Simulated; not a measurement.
Reading a saddle point

A first-order saddle point of CH5NO2S, closed shell, PBE0-D4/def2-TZVP, with one imaginary mode of 1452i cm⁻¹:

| atom | x (Å) | y (Å) | z (Å) |
| --- | --- | --- | --- |
| H1 | -1.2606 | 0.2928 | 0.3398 |
| O2 | -0.2955 | 0.4207 | 1.0539 |
| C3 | 0.6810 | 0.1012 | 0.2960 |
| S4 | 2.3102 | 0.1739 | 0.9738 |
| N5 | 0.4934 | -0.2697 | -0.9360 |
| H6 | -0.8289 | -0.2005 | -1.1150 |
| O7 | -1.8782 | 0.0743 | -0.6908 |
| H8 | 1.9010 | 0.6072 | 2.1753 |
| H9 | 1.3085 | -0.4923 | -1.4845 |
| H10 | -2.4309 | -0.7076 | -0.6125 |

Computed with an electronic-structure code (basis: def2-TZVPP and def2-QZVPP); correlated methods freeze the cores. Extrapolation: Hartree–Fock as exp(−7.88 √X), correlation as X^−2.97.

Problem. Which contacts change along the imaginary mode, and what lies on either side? (A judgement: the text doesn't fix the answer.)

Solution. By the calculation: The step is CH₃NOS ([NH][C]([OH])[SH]) + H₂O → CH₃NOS ([NH2][C]([O])[SH]) + H₂O, with the molecules in contact on both sides. Shortening one way: H1–O7, N5–H6; lengthening the same way: H1–O2, H6–O7.
```tsv
pair	one side (Å)	saddle (Å)	other side (Å)
H1–O7	1.69	1.22	0.97
N5–H6	1.86	1.34	1.02
H1–O2	1.00	1.21	1.91
H6–O7	0.98	1.16	1.98
```

Problem. Which side is lower, and how far does the saddle lie above each? (An estimate is asked for; the value comes from the calculation.)

Solution. Computed: The side with H1–O7, N5–H6 short is lower by 0.519 eV; the saddle lies 1.025 eV above it and 0.506 eV above the other (CCSD(T) at an estimated basis limit (MP2 extrapolated from triple and quadruple zeta, plus CCSD(T) − MP2 in triple zeta); electronic energies).

T1 diagnostic: at most 0.015.

Labels in which every atom is bracketed show which atoms are joined, not bond orders.

For scale, one of the runs: CCSD(T)/def2-TZVPP, 236 basis functions (an equivalent command: `dft run in.yaml --threads 4`). The run took 2.8 min on 4 CPU threads (shared host), with 4.6 GiB of host memory at its peak.
